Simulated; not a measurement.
Input for the program: R-PBE0/def2-TZVPPD on CH5N (SMILES CN) with ghost functions. Files ending in .json are basis or fitting sets from the Basis Set Exchange.

Input:
```yaml
crystal:
  periodic: [false, false, false]
  atoms:
    - {symbol: C, position_ang: [-0.30995195, -0.92554851, 4.07278496]}
    - {symbol: N, position_ang: [0.08051129, 0.42391486, 3.66794476]}
    - {symbol: H, position_ang: [0.41379844, -1.64020135, 3.67821900]}
    - {symbol: H, position_ang: [-1.27671264, -1.16608155, 3.62803360]}
    - {symbol: H, position_ang: [-0.38553340, -1.08014144, 5.15668798]}
    - {symbol: H, position_ang: [0.98559162, 0.67085555, 4.04930837]}
    - {symbol: H, position_ang: [-0.58327029, 1.11107280, 4.00382584]}
basis:
  gaussian:
    orbitals: def2-TZVPPD.json
    ghost_atoms:
      - {symbol: Ge, position_ang: [0.10564829, 0.26755293, 0.49318717]}
      - {symbol: H, position_ang: [0.53967548, 1.70022514, 0.82415899]}
      - {symbol: H, position_ang: [-1.31361809, -0.01192895, 1.00408223]}
      - {symbol: H, position_ang: [1.09898156, -0.75566073, 1.05850432]}
      - {symbol: H, position_ang: [0.09336918, 0.11522221, -1.04620297]}
hamiltonian:
  xc: {name: PBE0}
scf: {lower_state_search: off}
```

**Question.** What total energy does the run end on?

**Answer.** -95.7813 hartree.
